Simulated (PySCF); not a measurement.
Gas-phase reaction: Al(CH₃)₃ + C = AlH + C₄H₈ (1-butene)

Computed with PySCF and rigid-rotor harmonic-oscillator thermochemistry at 1 bar. † marks an energy on the PBE0/def2-TZVP geometry and frequencies; other levels use their own. MP2 freezes the core. Open shells (unrestricted): C (multiplicity 3); the rest are closed-shell singlets. Spin-orbit splitting is ignored; it lowers the true energy and changes the entropy of C. MP2 isn't extrapolated to the basis-set limit.

PBE0/def2-QZVP† gives ΔH°(298 K) = -412 kJ.

What do MP2/def2-TZVPP†, PBE/def2-SVP, HF/def2-TZVP† give?

MP2/def2-TZVPP†: -399 kJ; PBE/def2-SVP: -463 kJ; HF/def2-TZVP†: -257 kJ. For scale, ΔH°(298 K) is -412 kJ at this level, -407 kJ at ωB97M-V/def2-TZVP†, and runs from -508 to -257 kJ over the 18 levels computed.
